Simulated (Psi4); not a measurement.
# [NO2]+ (SMILES O=[N+]=O): HF/3-21G

What is the vertical singlet–triplet gap of [NO2]+ at HF/3-21G? 

Program for the calculation: Psi4 1.11.

## (1) The system as given

The species is [NO2]+ (3 atoms), meant as a singlet with charge +1. SMILES: `O=[N+]=O`. Geometry: relaxed at PBE0-D4/def2-TZVP.

Bond lengths: O1–N2 1.110 Å, N2–O3 1.110 Å. Angles: O1–N2–O3 180.0°.

## (2) The energy at HF/3-21G

input.inp reads:

```
memory 2200 MB

molecule {
  1 1
  O     -0.572980     0.927020    -0.209580
  N     -0.000010    -0.000010     0.000000
  O      0.572990    -0.927010     0.209580
  symmetry c1
}

set {
  basis 3-21G
  puream true
  e_convergence 1e-09
  d_convergence 1e-08
  scf_type pk
}

E, wfn = energy('hf', return_wfn=True)
oeprop(wfn, 'MAYER_INDICES', 'WIBERG_LOWDIN_INDICES', 'MULLIKEN_CHARGES', title='HF')
```

Command:

```
$ psi4 input.inp input.out -n 1
```

input.out:

```text
Psi4 1.11 release

   => Loading Basis Set <=

    Name: 3-21G
    Role: ORBITAL
    Keyword: BASIS

         ---------------------------------------------------------
                                   SCF
                              RHF Reference
                        1 Threads,   2098 MiB Core
         ---------------------------------------------------------

  ==> Geometry <==

    Molecular point group: c1
    Full point group: C1

    Geometry (in Angstrom), charge = 1, multiplicity = 1:

       Center              X                  Y                   Z               Mass
    ------------   -----------------  -----------------  -----------------  -----------------
         O           -0.000014359987     0.000000640109     1.109772783205    15.994914619570
         N           -0.000014359987     0.000000640109    -0.000003328541    14.003074004430
         O            0.000026931729    -0.000001200506    -1.109769869166    15.994914619570

  Running in c1 symmetry.

  Rotational constants: A = 4052474662.92454  B =      0.42788  C =      0.42788 [cm^-1]
  Rotational constants: A = 121490134018086.81250  B =  12827.38939  C =  12827.38939 [MHz]
  Nuclear repulsion =   68.664162171166481

  Charge       = 1
  Multiplicity = 1
  Electrons    = 22
  Nalpha       = 11
  Nbeta        = 11

  ==> Algorithm <==

  SCF Algorithm Type is PK.
  DIIS enabled.
  MOM disabled.
  Fractional occupation disabled.
  Guess Type is SAD.
  Energy threshold   = 1.00e-09
  Density threshold  = 1.00e-08
  Integral threshold = 1.00e-12

  ==> Primary Basis <==

  Basis Set: 3-21G
    Blend: 3-21G
    Number of shells: 15
    Number of basis functions: 27
    Number of Cartesian functions: 27
    Spherical Harmonics?: true
    Max angular momentum: 1

  ==> Integral Setup <==

  Using in-core PK algorithm.
   Calculation information:
      Number of atoms:                   3
      Number of AO shells:              15
      Number of primitives:             27
      Number of atomic orbitals:        27
      Number of basis functions:        27

      Integral cutoff                 1.00e-12
      Number of threads:                 1

  Performing in-core PK
  Using 143262 doubles for integral storage.
  We computed 7009 shell quartets total.
  Whereas there are 7260 unique shell quartets.

  ==> DiskJK: Disk-Based J/K Matrices <==

    J tasked:                  Yes
    K tasked:                  Yes
    wK tasked:                  No
    Memory [MiB]:             1573
    Schwarz Cutoff:          1E-12

  Minimum eigenvalue in the overlap matrix is 7.0132571694E-03.
  Reciprocal condition number of the overlap matrix is 2.2704478881E-03.
    Using symmetric orthogonalization.

  ==> Pre-Iterations <==

  SCF Guess: Superposition of Atomic Densities via on-the-fly atomic UHF (no occupation information).

   -------------------------
    Irrep   Nso     Nmo
   -------------------------
     A         27      27
   -------------------------
    Total      27      27
   -------------------------

  ==> Iterations <==

                        Total Energy        Delta E     RMS |[F,P]|

   @RHF iter SAD:  -202.92239895238487   -2.02922e+02   0.00000e+00
   @RHF iter   1:  -202.27893098957844    6.43468e-01   2.46286e-02 DIIS/ADIIS
   @RHF iter   2:  -202.37788800553290   -9.89570e-02   1.84615e-02 DIIS/ADIIS
   @RHF iter   3:  -202.45797337492607   -8.00854e-02   2.81983e-03 DIIS/ADIIS
   @RHF iter   4:  -202.45991613248557   -1.94276e-03   4.21461e-04 DIIS/ADIIS
   @RHF iter   5:  -202.46003722617468   -1.21094e-04   1.39191e-04 DIIS/ADIIS
   @RHF iter   6:  -202.46004780283823   -1.05767e-05   2.04168e-05 DIIS
   @RHF iter   7:  -202.46004797979492   -1.76957e-07   2.23028e-06 DIIS
   @RHF iter   8:  -202.46004798028318   -4.88257e-10   1.79556e-06 DIIS
   @RHF iter   9:  -202.46004798112179   -8.38611e-10   5.78302e-08 DIIS
   @RHF iter  10:  -202.46004798112369   -1.90425e-12   8.97015e-09 DIIS
  Energy and wave function converged.

  ==> Post-Iterations <==

    Orbital Energies [Eh]
    ---------------------

    Doubly Occupied:

       1A    -21.055229     2A    -21.053359     3A    -16.276989
       4A     -2.161936     5A     -2.044014     6A     -1.262683
       7A     -1.237318     8A     -1.237318     9A     -1.177009
      10A     -0.925119    11A     -0.925119

    Virtual:

      12A     -0.265741    13A     -0.265741    14A     -0.023639
      15A      0.651627    16A      0.839924    17A      0.839924
      18A      0.850529    19A      1.338111    20A      1.338111
      21A      1.353054    22A      1.447172    23A      1.455081
      24A      1.502304    25A      1.502304    26A      2.889562
      27A      3.814545

    Final Occupation by Irrep:
              A
    DOCC [    11 ]
    NA   [    11 ]
    NB   [    11 ]

  @RHF Final Energy:  -202.46004798112369

   => Energetics <=

    Nuclear Repulsion Energy =             68.6641621711664811
    One-Electron Energy =                -403.5362341037460396
    Two-Electron Energy =                 132.4120239514558648
    Total Energy =                       -202.4600479811236937

Computation Completed

Properties will be evaluated at   0.000000,   0.000000,   0.000000 [a0]

Properties computed using the SCF density matrix

 Multipole Moments:

 ------------------------------------------------------------------------------------
     Multipole            Electronic (a.u.)      Nuclear  (a.u.)        Total (a.u.)
 ------------------------------------------------------------------------------------

 L = 1.  Multiply by 2.5417464519 to convert [e a0] to [Debye]
 Dipole X            :         -0.0000161            0.0000001           -0.0000160
 Dipole Y            :          0.0000007           -0.0000000            0.0000007
 Dipole Z            :         -0.0000224            0.0000000           -0.0000223
 Magnitude           :                                                    0.0000275

 ------------------------------------------------------------------------------------

	total time  =          1 seconds =       0.02 minutes

Properties will be evaluated at   0.000000,   0.000000,   0.000000 [a0]

Properties computed using the HF density matrix

  Mulliken Charges: (a.u.)
   Center  Symbol    Alpha    Beta     Spin     Total
       1     O     4.07235  4.07235  0.00000 -0.14469
       2     N     2.85530  2.85530  0.00000  1.28939
       3     O     4.07235  4.07235  0.00000 -0.14470

   Total alpha = 11.00000, Total beta = 11.00000, Total charge =  1.00000

  Mayer Bond Indices:

  Irrep: 1 Size: 3 x 3

                 1                   2                   3

    1     0.00000000000000     1.64501460597532     0.53508768595924
    2     1.64501460597532     0.00000000000000     1.64501875542757
    3     0.53508768595924     1.64501875542757     0.00000000000000

  Atomic Valences:

 #  #
 Irrep: 1
      1:    2.180102291934563
      2:    3.290033361402891
      3:    2.180106441386811

  Wiberg Bond Indices using Orthogonal Lowdin Orbitals:

  Irrep: 1 Size: 3 x 3

                 1                   2                   3

    1     0.00000000000000     2.20007026678753     0.61237493563891
    2     2.20007026678753     0.00000000000000     2.20009661276327
    3     0.61237493563891     2.20009661276327     0.00000000000000

  Atomic Valences:

 #  #
 Irrep: 1
      1:    2.812445202426443
      2:    4.400166879550802
      3:    2.812471548402178

    Psi4 run time: 0:00:00.62
```

It took 1.9 s on 1 thread of Intel Xeon Platinum 8259CL at 2.50GHz (Skylake/Cascade Lake), shared host; peak memory 0.18 GiB.

## (3) The triplet: energy and forces at UHF/3-21G

no2.inp reads:

```
memory 2200 mb

molecule {
  1 3
  O     -0.572980     0.927020    -0.209580
  N     -0.000010    -0.000010     0.000000
  O      0.572990    -0.927010     0.209580
  symmetry c1
  no_reorient
  no_com
}

set {
  reference uhf
  puream true
  e_convergence 1e-09
  d_convergence 1e-08
  scf_type pk
  maxiter 100
}

result, w = gradient('scf/3-21G', return_wfn=True)
oeprop(w, 'QUADRUPOLE', 'WIBERG_LOWDIN_INDICES', 'DIPOLE', title='SCF')
```

Command:

```
$ psi4 -i no2.inp -o no2.out -n 1
```

no2.out:

```text
[...]
  Running in c1 symmetry.
[...]
  Nuclear repulsion =   68.664162171166467
[...]
  Multiplicity = 3
[...]
  Nalpha       = 12
  Nbeta        = 10
[...]
    Number of basis functions: 27
[...]
   @UHF iter   1:  -202.18331970788893    7.39079e-01   2.00414e-02 ADIIS/DIIS
[...]
   @UHF iter  17:  -202.32902567683772   -2.55795e-13   4.88626e-09 DIIS
[...]
   @S^2 Observed:                2.011414735E+00
[...]
    Orbital Energies [Eh]
    ---------------------
    Alpha Occupied:
       1A    -21.071642     2A    -21.069805     3A    -16.113582
       4A     -2.158823     5A     -2.056451     6A     -1.328236
       7A     -1.308774     8A     -1.206767     9A     -1.202394
      10A     -1.138455    11A     -0.977804    12A     -0.763530
    Alpha Virtual:
      13A     -0.230652    14A     -0.037355    15A      0.659116
      16A      0.849445    17A      0.900312    18A      0.909888
      19A      1.242886    20A      1.319745    21A      1.378563
      22A      1.419031    23A      1.439452    24A      1.476035
      25A      1.486482    26A      2.868387    27A      3.790354
[...]
  @UHF Final Energy:  -202.32902567683772
   => Energetics <=
    Nuclear Repulsion Energy =             68.6641621711664669
    One-Electron Energy =                -403.9150800565802228
    Two-Electron Energy =                 132.9218922085760255
    Total Energy =                       -202.3290256768377162
  UHF NO Occupations:
  HONO-2 :   10  A 1.9976836
  HONO-1 :   11  A 1.0000000
[...]
  -Total Gradient:
     Atom            X                  Y                   Z
    ------   -----------------  -----------------  -----------------
       1        0.121030292079    -0.195834516194     0.044272372725
       2        0.000026737608     0.000003319961     0.000003228488
       3       -0.121057029686     0.195831196233    -0.044275601213
[...]
 Multipole Moments:
 ------------------------------------------------------------------------------------
     Multipole            Electronic (a.u.)      Nuclear  (a.u.)        Total (a.u.)
 ------------------------------------------------------------------------------------
 L = 1.  Multiply by 2.5417464519 to convert [e a0] to [Debye]
 Dipole X            :         -0.0000019            0.0000189            0.0000170
 Dipole Y            :         -0.0000073            0.0000189            0.0000116
 Dipole Z            :          0.0000007            0.0000000            0.0000007
 Magnitude           :                                                    0.0000206
 L = 2.  Multiply by 1.3450342976 to convert [e a0^2] to [Debye ang]
 Quadrupole XX       :        -28.1899349           18.7587641           -9.4311707
 Quadrupole XY       :         30.1261680          -30.3492338           -0.2230658
[...]
```

Wall time 2.1 s (1 thread of Intel Xeon Platinum 8259CL at 2.50GHz (Skylake/Cascade Lake), shared host); peak memory 0.18 GiB.

## (4) What came out

Level: HF/3-21G.

```
                                        quantity          value
                           singlet: total energy  -202.46005 Eh
                            singlet: HOMO energy      -25.17 eV
                            singlet: LUMO energy       -7.23 eV
                          singlet: HOMO–LUMO gap       17.94 eV
                           triplet: total energy  -202.32903 Eh
     triplet: HOMO energy (highest over α and β)      -20.78 eV
      triplet: LUMO energy (lowest over α and β)      -10.27 eV
                                   triplet: ⟨S²⟩          2.011
               triplet: largest force on an atom    12.056 eV/Å
vertical energy of the triplet above the singlet       3.565 eV
```

What this shows: At this shape the triplet lies 3.57 eV (344 kJ/mol) above the singlet.
